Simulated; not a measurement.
A run for the program: R-CCSD(T)/def2-QZVPP on CS, 2S+1 = 1, a spin state set in the input, which need not be the lowest, a point of a bond scan (R = 1.535 Å). Files ending in .json are basis or fitting sets from the Basis Set Exchange.

Input:
```yaml
crystal:
  periodic: [false, false, false]
  atoms:
    - {symbol: C, position_ang: [0.00000000, 0.00000000, 0.00000000]}
    - {symbol: S, position_ang: [0.00000000, 0.00000000, 1.53533700]}
basis:
  gaussian:
    orbitals: def2-QZVPP.json
    pivot_positions_ang: [[0.00000000, 0.00000000, 0.00000000], [0.00000000, 0.00000000, 1.53533700]]
magnetization: {spin_polarized: false}
correlation: {method: ccsd_t, electrons: valence}
output: {orbitals: {seedname: ./end}}
```

Question: Give the final energy of this run.

Answer: -435.7224 hartree (reference determinant -435.3614, T1 diagnostic 0.024).
